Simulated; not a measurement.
# CNS−: energies up the ladder, part 2 of 2

The task, for CNS−: energies up the ladder. Charge -1.

Gaussian bases.

### 6 Single point, r2SCAN-D4/def2-TZVPPD

File input.yaml:

```yaml
crystal:
  periodic: [false, false, false]
  atoms:
    - { symbol: "N", position_ang: [0.0, 0.0, -1.33168402] }
    - { symbol: C, position_ang: [0.0, 0.0, -0.16087043] }
    - { symbol: S, position_ang: [0.0, 0.0, 1.49255445] }
total_charge: -1
basis:
  gaussian: { orbitals: def2-TZVPPD.json }
hamiltonian:
  xc: r2scan
  dispersion: d4
```

Launch:

```sh
$ dft run input.yaml --threads 4 --pin off --max-ram 10240MiB --backend cpu --events-out ev --progress --plain --runs-dir out
```

The log of the run:

```text
Warning: RAYON_NUM_THREADS=4 ignored (pool sized by the plan → 4); use --threads N
Engine: dft, x86_64-unknown-linux-gnu
Functional definition: r2SCAN
  parameter k0 = 0.174
  parameter k1 = 0.065
  parameter a1 = 4.9479
  exchange = r2scan_x(k0 = k0, k1 = k1, a1 = a1)
  correlation = r2scan_c
671 factors; their error is unknown
mean field evaluation 1: about -13361.2994 eV, gradient 3.0e1 eV
mean field evaluation 2: about -13347.8654 eV, gradient 7.9e1 eV
mean field evaluation 4: about -13363.0419 eV, gradient 3.6e0 eV
mean field evaluation 8: about -13363.0658 eV, gradient 1.9e-1 eV
mean field evaluation 16: about -13363.0659 eV, gradient 4.1e-5 eV
mean field -13363.06587548 eV, -491.0836131125 hartree, gradient 4.1e-5 eV, S^2 0.000000; 0 other end points of the search recorded, 0 dependent functions left out
reference -13363.06589194 eV, -491.0836137175 hartree; 15, 15 occupied and 110, 110 virtual orbitals, 671 factors
Total energy: -13363.07931232 eV, -491.0841069071 hartree
```

Run time: 0.78 s. Hardware: 4 threads of AMD EPYC 7R43 (Zen 3), shared host; peak memory 0.16 GiB.

### 7 Single point, B3LYP-D4/def2-TZVPPD

input.yaml, as its differences from that of step 6:

```diff
@@ -10,3 +10,3 @@
 hamiltonian:
-  xc: r2scan
+  xc: { name: B3LYP }
   dispersion: d4
```

Launch:

```sh
$ dft run input.yaml --threads 4 --pin off --max-ram 10240MiB --backend cpu --events-out ev --progress --plain --runs-dir out
```

The log of the run:

```text
Warning: RAYON_NUM_THREADS=4 ignored (pool sized by the plan → 4); use --threads N
[... 1 set-up line as earlier in the session ...]
Functional definition: B3LYP
  parameter a0 = 0.2
  parameter ax = 0.72
  parameter ac = 0.81
  exchange = (1 - a0 - ax)*slater_x + ax*b88_x + a0*exact_x
  correlation = (1 - ac)*vwn_rpa_c + ac*lyp_c
697 factors; their error is unknown
mean field evaluation 1: about -13363.9776 eV, gradient 3.0e1 eV
mean field evaluation 2: about -13354.4339 eV, gradient 7.1e1 eV
mean field evaluation 4: about -13365.7066 eV, gradient 1.8e0 eV
mean field evaluation 8: about -13365.7153 eV, gradient 4.0e-2 eV
mean field -13365.74304662 eV, -491.1819973374 hartree, gradient 7.2e-5 eV, S^2 0.000000; 0 other end points of the search recorded, 0 dependent functions left out
reference -13365.74326129 eV, -491.1820052264 hartree; 15, 15 occupied and 110, 110 virtual orbitals, 697 factors
Total energy: -13365.84525245 eV, -491.1857533324 hartree
```

Wall time 0.54 s (4 threads of AMD EPYC 7R43 (Zen 3), shared host); peak memory 0.2 GiB.

### 8 Single point, wB97M-V/def2-TZVPPD

input.yaml, as its differences from that of step 7:

```diff
@@ -10,3 +10,2 @@
 hamiltonian:
-  xc: { name: B3LYP }
-  dispersion: d4
+  xc: { name: wB97M-V }
```

Launch:

```sh
$ dft run input.yaml --threads 4 --pin off --max-ram 10240MiB --backend cpu --events-out ev --progress --plain --runs-dir out
```

The log of the run:

```text
Warning: RAYON_NUM_THREADS=4 ignored (pool sized by the plan → 4); use --threads N
[... 1 set-up line as earlier in the session ...]
Functional definition: wB97M-V
  parameter omega = 0.3/bohr
  parameter cx = 0.15
  parameter cx01 = 1.007
  parameter cx10 = 0.259
  parameter css00 = 0.443
  parameter css04 = -1.437
  parameter css10 = -4.535
  parameter css20 = -3.390
  parameter css43 = 4.278
  parameter cos00 = 1.000
  parameter cos10 = 1.358
  parameter cos20 = 2.924
  parameter cos21 = -8.812
  parameter cos60 = -1.390
  parameter cos61 = 9.142
  parameter b = 6.0
  parameter c = 0.01
  gx(w, u) = 1 - cx + cx01*u + cx10*w
  gss(w, u) = css00 + css04*u^4 + css10*w + css20*w^2 + css43*w^4*u^3
  gos(w, u) = cos00 + cos10*w + (cos20 + cos21*u)*w^2 + (cos60 + cos61*u)*w^6
  exchange = spin_sum(e_x_unif_sr(omega)*gx(b97_w, b97_u_x)) + cx*exact_x_sr(omega) + exact_x_lr(omega)
  correlation = spin_sum(e_c_pw_mod_same_spin*gss(b97_w, b97_u_same))
      + integral(e_c_pw_mod_opposite_spin*gos(b97_w_opposite, b97_u_opposite)) + vv10(b, c)
671 factors; their error is unknown
145 factors; integrals over basis functions are off by at most 1.3e-4 eV
mean field evaluation 1: about -13361.9381 eV, gradient 3.0e1 eV
mean field evaluation 2: about -13359.8779 eV, gradient 4.7e1 eV
mean field evaluation 4: about -13363.9702 eV, gradient 1.7e0 eV
mean field evaluation 8: about -13363.9790 eV, gradient 1.0e-1 eV
mean field evaluation 16: about -13363.9964 eV, gradient 1.8e-5 eV
mean field -13363.99640952 eV, -491.1178096079 hartree, gradient 1.8e-5 eV, S^2 0.000000; 0 other end points of the search recorded, 0 dependent functions left out
reference -13363.99646443 eV, -491.1178116258 hartree; 15, 15 occupied and 110, 110 virtual orbitals, 671 factors
Total energy: -13363.99646443 eV, -491.1178116258 hartree
```

Run time: 1.3 s. Hardware: 4 threads of AMD EPYC 7R43 (Zen 3), shared host; peak memory 0.24 GiB.

### 9 Single point, B2PLYP/def2-TZVPPD

input.yaml, as its differences from that of step 8:

```diff
@@ -10,2 +10,2 @@
 hamiltonian:
-  xc: { name: wB97M-V }
+  xc: { name: B2PLYP }
```

Launch:

```sh
$ dft run input.yaml --threads 4 --pin off --max-ram 10240MiB --backend cpu --events-out ev --progress --plain --runs-dir out
```

The log of the run:

```text
Warning: RAYON_NUM_THREADS=4 ignored (pool sized by the plan → 4); use --threads N
[... 1 set-up line as earlier in the session ...]
Functional definition: B2PLYP
  parameter a = 0.53
  parameter c = 0.27
  exchange = (1 - a)*b88_x + a*exact_x
  correlation = (1 - c)*lyp_c + c*(mp2_os + mp2_ss)
767 factors; integrals over basis functions are off by at most 1.1e-3 eV
mean field evaluation 1: about -13353.6261 eV, gradient 2.6e1 eV
mean field evaluation 2: about -13353.6276 eV, gradient 2.6e1 eV
mean field evaluation 4: about -13355.1745 eV, gradient 1.7e0 eV
mean field evaluation 8: about -13355.1867 eV, gradient 8.5e-2 eV
mean field evaluation 16: about -13355.1867 eV, gradient 4.4e-6 eV
mean field -13355.18670499 eV, -490.7940589378 hartree, gradient 4.4e-6 eV, S^2 0.000000; 0 other end points of the search recorded, 0 dependent functions left out
7 core orbitals not correlated: weight in the atoms' cores, before any rotation towards them, 1.000 or more for the frozen orbitals, at most 0.000 for the correlated occupied ones
reference -13355.18683935 eV, -490.7940638752 hartree; 8, 8 occupied and 110, 110 virtual orbitals, 767 factors
second order -17.71525117 eV of doubles, -0.00000000 eV of singles
Total energy: -13359.96995716 eV, -490.9698402128 hartree
```

Wall time 0.82 s (4 threads of AMD EPYC 7R43 (Zen 3), shared host); peak memory 0.18 GiB.

### 10 Single point, LDA/def2-TZVPPD

input.yaml, as its differences from that of step 9:

```diff
@@ -10,2 +10,2 @@
 hamiltonian:
-  xc: { name: B2PLYP }
+  xc: lda
```

Launch:

```sh
$ dft run input.yaml --threads 4 --pin off --max-ram 10240MiB --backend cpu --events-out ev --progress --plain --runs-dir out
```

The log of the run:

```text
Warning: RAYON_NUM_THREADS=4 ignored (pool sized by the plan → 4); use --threads N
[... 1 set-up line as earlier in the session ...]
Functional definition: SPW92
  exchange = slater_x
  correlation = pw_c
671 factors; their error is unknown
mean field evaluation 1: about -13304.6144 eV, gradient 3.2e1 eV
mean field evaluation 2: about -13285.7782 eV, gradient 9.2e1 eV
mean field evaluation 4: about -13306.5673 eV, gradient 5.8e0 eV
mean field evaluation 8: about -13306.6519 eV, gradient 1.2e-1 eV
mean field evaluation 16: about -13306.6404 eV, gradient 6.8e-5 eV
mean field -13306.64039688 eV, -489.0100150206 hartree, gradient 6.8e-5 eV, S^2 0.000000; 0 other end points of the search recorded, 0 dependent functions left out
reference -13306.64043998 eV, -489.0100166044 hartree; 15, 15 occupied and 110, 110 virtual orbitals, 671 factors
Total energy: -13306.64043998 eV, -489.0100166044 hartree
```

Wall time 0.3 s (4 threads of AMD EPYC 7R43 (Zen 3), shared host); peak memory 0.14 GiB.

### 11 Single point, PBE0-D4/def2-SVPD

input.yaml, as its differences from that of step 10:

```diff
@@ -8,4 +8,5 @@
 basis:
-  gaussian: { orbitals: def2-TZVPPD.json }
+  gaussian: { orbitals: def2-SVPD }
 hamiltonian:
-  xc: lda
+  xc: pbe0
+  dispersion: d4
```

Launch:

```sh
$ dft run input.yaml --threads 4 --pin off --max-ram 10240MiB --backend cpu --events-out ev --progress --plain --runs-dir out
```

The log of the run:

```text
Warning: RAYON_NUM_THREADS=4 ignored (pool sized by the plan → 4); use --threads N
[... 7 set-up lines as earlier in the session ...]
619 factors; their error is unknown
mean field evaluation 1: about -13350.8401 eV, gradient 2.2e1 eV
mean field evaluation 2: about -13346.3780 eV, gradient 5.1e1 eV
mean field evaluation 4: about -13351.8684 eV, gradient 2.1e0 eV
mean field evaluation 8: about -13351.9663 eV, gradient 1.4e-2 eV
mean field -13351.96629932 eV, -490.6757112122 hartree, gradient 9.4e-6 eV, S^2 0.000000; 0 other end points of the search recorded, 0 dependent functions left out
reference -13351.96632759 eV, -490.6757122510 hartree; 15, 15 occupied and 52, 52 virtual orbitals, 619 factors
Total energy: -13352.01758044 eV, -490.6775957588 hartree
```

Wall time 0.29 s (4 threads of AMD EPYC 7R43 (Zen 3), shared host); peak memory 0.12 GiB.

### 12 Single point, PBE-D4/def2-SVPD

input.yaml, as its differences from that of step 11:

```diff
@@ -10,3 +10,3 @@
 hamiltonian:
-  xc: pbe0
+  xc: pbe
   dispersion: d4
```

Launch:

```sh
$ dft run input.yaml --threads 4 --pin off --max-ram 10240MiB --backend cpu --events-out ev --progress --plain --runs-dir out
```

The log of the run:

```text
Warning: RAYON_NUM_THREADS=4 ignored (pool sized by the plan → 4); use --threads N
[... 6 set-up lines as earlier in the session ...]
614 factors; their error is unknown
mean field evaluation 1: about -13350.2180 eV, gradient 2.3e1 eV
mean field evaluation 2: about -13340.5008 eV, gradient 6.9e1 eV
mean field evaluation 4: about -13351.2753 eV, gradient 2.2e0 eV
mean field evaluation 8: about -13351.2682 eV, gradient 1.0e-1 eV
mean field -13351.26817613 eV, -490.6500556582 hartree, gradient 1.9e-5 eV, S^2 0.000000; 0 other end points of the search recorded, 0 dependent functions left out
reference -13351.26821375 eV, -490.6500570408 hartree; 15, 15 occupied and 52, 52 virtual orbitals, 614 factors
Total energy: -13351.33004813 eV, -490.6523294124 hartree
```

It took 0.23 s on 4 threads of AMD EPYC 7R43 (Zen 3), shared host; peak memory 0.099 GiB.

### 13 Single point, CCSD(T)/def2-TZVPPD

input.yaml, as its differences from that of step 12:

```diff
@@ -8,5 +8,4 @@
 basis:
-  gaussian: { orbitals: def2-SVPD }
-hamiltonian:
-  xc: pbe
-  dispersion: d4
+  gaussian: { orbitals: def2-TZVPPD.json }
+correlation:
+  method: ccsd_t
```

Launch:

```sh
$ dft run input.yaml --threads 4 --pin off --max-ram 10240MiB --backend cpu --events-out ev --progress --plain --runs-dir out
```

The log of the run:

```text
Warning: RAYON_NUM_THREADS=4 ignored (pool sized by the plan → 4); use --threads N
[... 1 set-up line as earlier in the session ...]
Functional definition: HF
  exchange = exact_x
  correlation = 0
767 factors; integrals over basis functions are off by at most 1.1e-3 eV
mean field evaluation 1: about -13329.8398 eV, gradient 2.8e1 eV
mean field evaluation 2: about -13329.8423 eV, gradient 2.8e1 eV
mean field evaluation 4: about -13331.9934 eV, gradient 3.3e0 eV
mean field evaluation 8: about -13332.0503 eV, gradient 3.7e-1 eV
mean field evaluation 16: about -13331.9905 eV, gradient 3.3e0 eV
mean field -13332.05132448 eV, -489.9438493856 hartree, gradient 3.0e-6 eV, S^2 0.000000; 0 other end points of the search recorded, 0 dependent functions left out
7 core orbitals not correlated: weight in the atoms' cores, before any rotation towards them, 1.000 or more for the frozen orbitals, at most 0.000 for the correlated occupied ones
reference -13332.05132448 eV, -489.9438493856 hartree; 8, 8 occupied and 110, 110 virtual orbitals, 767 factors
second order -14.17838490 eV of doubles, -0.00000000 eV of singles
cycle   1  -13.84418162 eV  change    3.3e-1 eV  update   1.1e-1
cycle   2  -14.30029634 eV  change   -4.6e-1 eV  update   3.5e-2
cycle   3  -14.40135707 eV  change   -1.0e-1 eV  update   1.6e-2
cycle   4  -14.39264241 eV  change    8.7e-3 eV  update   4.2e-3
cycle   5  -14.39426009 eV  change   -1.6e-3 eV  update   1.9e-3
cycle   6  -14.39456664 eV  change   -3.1e-4 eV  update   4.4e-4
cycle   7  -14.39429546 eV  change    2.7e-4 eV  update   2.3e-4
cycle   8  -14.39426070 eV  change    3.5e-5 eV  update   7.6e-5
cycle   9  -14.39425620 eV  change    4.5e-6 eV  update   3.1e-5
cycle  10  -14.39424398 eV  change    1.2e-5 eV  update   1.2e-5
perturbative correction -0.83130069 eV, -0.0305497369 hartree
Total energy: -13347.27686915 eV, -490.5033778322 hartree
```

Wall time 1.5 s (4 threads of AMD EPYC 7R43 (Zen 3), shared host); peak memory 0.46 GiB.

### 14 Single point, CCSD(T)/def2-QZVPPD

input.yaml, as its differences from that of step 13:

```diff
@@ -8,3 +8,3 @@
 basis:
-  gaussian: { orbitals: def2-TZVPPD.json }
+  gaussian: { orbitals: def2-QZVPPD.json }
 correlation:
```

Launch:

```sh
$ dft run input.yaml --threads 4 --pin off --max-ram 10240MiB --backend cpu --events-out ev --progress --plain --runs-dir out
```

The log of the run:

```text
Warning: RAYON_NUM_THREADS=4 ignored (pool sized by the plan → 4); use --threads N
[... 4 set-up lines as earlier in the session ...]
1231 factors; integrals over basis functions are off by at most 8.5e-4 eV
mean field evaluation 1: about -13330.2371 eV, gradient 2.8e1 eV
mean field evaluation 2: about -13330.2386 eV, gradient 2.8e1 eV
mean field evaluation 4: about -13332.3783 eV, gradient 3.3e0 eV
mean field evaluation 8: about -13332.4350 eV, gradient 3.7e-1 eV
mean field evaluation 16: about -13332.3757 eV, gradient 3.2e0 eV
mean field -13332.43610579 eV, -489.9579898379 hartree, gradient 2.3e-6 eV, S^2 0.000000; 0 other end points of the search recorded, 0 dependent functions left out
7 core orbitals not correlated: weight in the atoms' cores, before any rotation towards them, 1.000 or more for the frozen orbitals, at most 0.000 for the correlated occupied ones
reference -13332.43610579 eV, -489.9579898379 hartree; 8, 8 occupied and 190, 190 virtual orbitals, 1231 factors
second order -15.18771557 eV of doubles, -0.00000000 eV of singles
cycle   1  -14.68013214 eV  change    5.1e-1 eV  update   1.1e-1
cycle   2  -15.15437509 eV  change   -4.7e-1 eV  update   3.6e-2
cycle   3  -15.25526229 eV  change   -1.0e-1 eV  update   1.6e-2
cycle   4  -15.24564627 eV  change    9.6e-3 eV  update   4.2e-3
cycle   5  -15.24712284 eV  change   -1.5e-3 eV  update   2.0e-3
cycle   6  -15.24752246 eV  change   -4.0e-4 eV  update   4.6e-4
cycle   7  -15.24722488 eV  change    3.0e-4 eV  update   2.5e-4
cycle   8  -15.24717046 eV  change    5.4e-5 eV  update   8.3e-5
cycle   9  -15.24716975 eV  change    7.1e-7 eV  update   3.3e-5
cycle  10  -15.24716083 eV  change    8.9e-6 eV  update   1.3e-5
perturbative correction -0.91385366 eV, -0.0335835025 hartree
Total energy: -13348.59712028 eV, -490.5518961660 hartree
```

Run time: 5.4 s. Hardware: 4 threads of AMD EPYC 7R43 (Zen 3), shared host; peak memory 1.4 GiB.

### 15 Extrapolation to the basis-set limit

CCSD(T)/CBS estimate, frozen core: CCSD(T) correlation extrapolated, from def2-TZVPPD and def2-QZVPPD: mean field -13332.4891 eV, total -13349.3431 eV. The exponents are 7.88 (mean field) and 2.97 (correlation).

### 16 Geometries side by side

| level | N1–C2 (Å) | C2–S3 (Å) | rotational constants (MHz) | highest frequency (cm⁻¹) | CPU time |
| --- | --- | --- | --- | --- | --- |
| PBE0-D4/def2-TZVPPD | 1.1708 | 1.6534 | 6040.8 | 2170 | 10 s |

Constants are for the commonest isotopes at the equilibrium geometry; times are CPU times of the relaxations.

### 17 Total energies

| level | energy (eV) | CPU time |
| --- | --- | --- |
| PBE-D4/def2-TZVPPD | -13357.7765 | 1.2 s |
| r2SCAN-D4/def2-TZVPPD | -13363.0793 | 2.4 s |
| B3LYP-D4/def2-TZVPPD | -13365.8453 | 1.7 s |
| wB97M-V/def2-TZVPPD | -13363.9965 | 4.7 s |
| B2PLYP/def2-TZVPPD | -13359.9700 | 2.8 s |
| LDA/def2-TZVPPD | -13306.6404 | 0.83 s |
| PBE0-D4/def2-SVPD | -13352.0176 | 0.76 s |
| PBE-D4/def2-SVPD | -13351.3300 | 0.58 s |
| CCSD(T)/def2-TZVPPD | -13347.2769 | 5.4 s |
| CCSD(T)/def2-QZVPPD | -13348.5971 | 20 s |
| CCSD(T)/CBS | -13349.3431 | - |

### 18 Outcome

What follows sums up all 2 parts.

| quantity | value |
| --- | --- |
| N1–C2 at PBE0-D4/def2-TZVPPD | 1.171 Å |
| C2–S3 at PBE0-D4/def2-TZVPPD | 1.653 Å |
| frequencies at PBE0-D4/def2-TZVPPD | 482 to 2170 cm⁻¹ |
| energy at CCSD(T)/CBS | -13349.343 eV |

**Reading.** No mode is imaginary, so the geometry is a minimum. These totals serve in differences with atoms or fragments at the same level; alone they don't rank the methods.
